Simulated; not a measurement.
For HgO (Pnma, No. 62), PBEsol (PAW) gives:

```
Quantity                Value
---------------  ------------
bulk modulus B0      33.8 GPa
cohesive energy  2.34 eV/atom
band gap              1.29 eV
```

Question: What does r²SCAN (plane waves, PAW) give for the same quantities?

Answer: 
- bulk modulus: 36.1 GPa (increases by 6.8 %)
- cohesive energy: 2.05 eV/atom (shrinks by 0.29 eV/atom)
- band gap: 1.62 eV (increases by 0.33 eV)

Changes are worked out from the printed values.

Unless a cell is named, each level is at its own relaxed cell (PBEsol 16.45, r²SCAN 16.75 Å³/atom).

Levels without +SOC leave out spin–orbit coupling, which shifts energies and cells of such heavy elements.

Spin–orbit coupling is included only where a level's name says +SOC; with heavier elements it mostly lowers gaps and can invert bands. Density-functional gaps are differences of (generalised) Kohn–Sham levels.

Caveats: the bulk modulus is −V dP/dV from two relaxed cells at ±2 % in volume (PBEsol, r²SCAN). The program's density-functional and Hartree–Fock values are scalar-relativistic unless marked +SOC, with PAW data made under PBE.
